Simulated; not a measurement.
# C2H5O (charge -1): nudged elastic band for an internal rotation, by script

Aim: a nudged elastic band for an internal rotation, for C2H5O (charge -1), run from a script.

Computed with an electronic-structure code through its Python package. Level of theory: PBE0/def2-SVP.

## Step 1: The structure

Bond lengths: C1–C2 1.579 Å, C2–O3 1.295 Å, C1–H4 1.094 Å, C1–H5 1.090 Å, C1–H6 1.090 Å, C2–H7 1.162 Å, C2–H8 1.162 Å. Angles: C1–C2–O3 116.1°, C1–C2–H7 103.6°, C1–C2–H8 103.6°, O3–C2–H7 114.7°, O3–C2–H8 114.7°, H7–C2–H8 102.5°, C2–C1–H4 111.2°, C2–C1–H5 109.6°, C2–C1–H6 109.6°, H4–C1–H5 109.1°, H4–C1–H6 109.1°, H5–C1–H6 108.3°.

c2h5o.xyz, read by the script:

```xyz
8

C    -0.44628    0.59423   -0.26352
C     0.47767   -0.57066    0.26765
O     1.69533   -0.24288    0.56306
H    -1.45470    0.23095   -0.48215
H    -0.01556    1.01644   -1.17093
H    -0.50647    1.38280    0.48608
H     0.38060   -1.39074   -0.54950
H    -0.13058   -1.02016    1.14930
```

## Step 2: The script

Input file run_neb.py:

```python
# -*- coding: utf-8 -*-
import dft as az
import numpy as np

c2h5o = az.Crystal.molecule_from_extxyz("c2h5o.xyz")

job = c2h5o.calculation()
job = job.basis(gaussian="def2-SVP")
job = job.functional("PBE0")
job = job.charge(-1)
symbols = [site.symbol for site in c2h5o.cartesian_sites]
start = np.array([site.position_ang for site in c2h5o.cartesian_sites], dtype=float)
r = job.relax(force_tolerance=0.005).run().report
end = np.array(r["positions_ang"])

first, second, third = [3, 4, 5]
turned = end.copy()
turned[[first, second, third]] = end[[second, third, first]]
listed = lambda xyz: [{"symbol": s, "position_ang": p.tolist()} for s, p in zip(symbols, xyz)]
deck = job.input().to_dict()
deck["crystal"]["atoms"] = listed(end)
deck["neb"] = {"final_atoms": listed(turned), "images": 3, "initial_path": "idpp", "f_tol": 0.03, "max_iterations": 40}
rounds = []
band = az.Session.from_dict(deck).plan().execute(on_event=lambda e: rounds.append(e["data"]) if e["event"] == "neb_iteration" else None)
for each in rounds:
    print(f"round {each['iteration']:2d}  largest band force {each['band_force_max_ev_ang']:.4f} eV/A")
images = rounds[-1]["images"]
for image in images:
    print(f"s = {image['path_coordinate_ang']:6.3f} A   {(image['lagrangian_ev'] - images[0]['lagrangian_ev']):8.3f} eV")
```

## Step 3: The run

The run is started by

```bash
python run_neb.py
```

Log:

```text
round  1  largest band force 1.0320 eV/A
round  2  largest band force 0.5837 eV/A
round  3  largest band force 0.1230 eV/A
round  4  largest band force 0.0445 eV/A
round  5  largest band force 0.0200 eV/A
s =  0.000 A      0.000 eV
s =  0.698 A      0.101 eV
s =  1.396 A      0.203 eV
s =  2.094 A      0.101 eV
s =  2.792 A     -0.000 eV
```

It took 77 s on 1 thread of Arm Neoverse V1, shared host; peak memory 0.2 GiB.

## Step 4: The engine's runs

From the records of these 2 runs:

```tsv
run	kind of run	energy from run 1 (eV)	SCF cycles in all	CPU time (s)
1	relaxation	0.0000	56	12
2	band (NEB)	0.2027	372	65
```

## Step 5: The relaxation of run 1, step by step

The steps of the relaxation:

```csv
step,energy from step 1 (eV),largest force component (eV/Å)
1,0.0000,0.8990
2,-0.0380,0.2893
3,-0.0421,0.0927
4,-0.0424,0.0164
5,-0.0425,0.0079
6,-0.0425,0.0009
```

Step 1 is the start.

Before: Bond lengths: C1–C2 1.579 Å, C2–O3 1.295 Å, C1–H4 1.094 Å, C1–H5 1.090 Å, C1–H6 1.090 Å, C2–H7 1.162 Å, C2–H8 1.162 Å. Angles: C1–C2–O3 116.1°, C1–C2–H7 103.6°, C1–C2–H8 103.6°, O3–C2–H7 114.7°, O3–C2–H8 114.7°, H7–C2–H8 102.5°, C2–C1–H4 111.2°, C2–C1–H5 109.6°, C2–C1–H6 109.6°, H4–C1–H5 109.1°, H4–C1–H6 109.1°, H5–C1–H6 108.3°.

After: Bond lengths: C1–C2 1.561 Å, C2–O3 1.296 Å, C1–H4 1.112 Å, C1–H5 1.106 Å, C1–H6 1.106 Å, C2–H7 1.169 Å, C2–H8 1.169 Å. Angles: C1–C2–O3 114.7°, C1–C2–H7 102.7°, C1–C2–H8 102.7°, O3–C2–H7 117.4°, O3–C2–H8 117.4°, H7–C2–H8 99.5°, C2–C1–H4 114.0°, C2–C1–H5 109.0°, C2–C1–H6 109.0°, H4–C1–H5 109.0°, H4–C1–H6 109.0°, H5–C1–H6 106.6°.

## Step 6: Images of the final band

```tsv
image	path of all atoms (Å)	energy from image 0 (eV)	atom 3: x y z (Å)
0	0.000	0.0000	1.697 -0.193 0.549
1	0.698	0.1013	1.758 -0.287 0.251
2	1.396	0.2027	1.754 -0.422 -0.035
3	2.094	0.1013	1.676 -0.583 -0.295
4	2.792	0.0000	1.577 -0.720 -0.460
```

## Step 7: What came out

| quantity | value |
| --- | --- |
| runs compared | 2 |
| moves of the relaxation of run 1 | 5 |
| energy gained in run 1 | 0.042 eV |
| last largest force component of run 1 | 0.0009 eV/Å |
| barrier forwards | 0.203 eV |
| barrier backwards | 0.203 eV |
| end to end | 0.000 eV |
| band iterations | 5 |

In CPU time, run 2 (band (NEB)) cost about 5.5 times as much as run 1 (relaxation). Run 1: After 5 moves the largest shift is 0.052 Å, of atom 3 (O). The highest image, number 2, lies 0.203 eV above the start, about 8 times kT at 300 K. The energies are electronic: no zero-point or thermal terms, and the basis set is short of its limit. Anions want diffuse functions, which this basis lacks.
